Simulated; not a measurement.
Program: an electronic-structure code.

Input:

```yaml
crystal:
  periodic: [false, false, false]
  atoms:
    - { symbol: "N", position_ang: [-1.081797, -0.552228, -0.77608] }
    - { symbol: C, position_ang: [-0.027128, -0.22581, -0.177671] }
    - { symbol: Si, position_ang: [1.614049, 0.076439, 0.397422] }
    - { symbol: H, position_ang: [-1.829475, -0.886136, -0.080131] }
    - { symbol: H, position_ang: [1.399085, 1.508938, 0.634591] }
total_charge: -1
basis:
  gaussian: { orbitals: def2-SVP }
hamiltonian:
  xc: pbe
md:
  timestep: 0.5
  n_steps: 25
  ensemble: npt_langevin
  temperature: 300.0
  initial_velocities: maxwell_boltzmann
  seed: 954982
  pressure: 1.0
scf:
  lower_state_search: "off"
```

Command:

```bash
$ dft run input.yaml --threads 1 --pin off --max-ram 2048MiB --backend cpu --events-out ev --progress --plain --runs-dir out
```

Q: What does the program answer?

A: The input was rejected before any iteration.

```
Error: invalid value for `basis.gaussian`: such a run doesn't read md.pressure; remove what it names
```

The PBE/def2-SVP dynamics run behind this (5 atoms in its input) lasted 0.03 s of wall time on one thread of Intel Xeon 6975P-C (Granite Rapids). The host was shared, and the program was a development build.
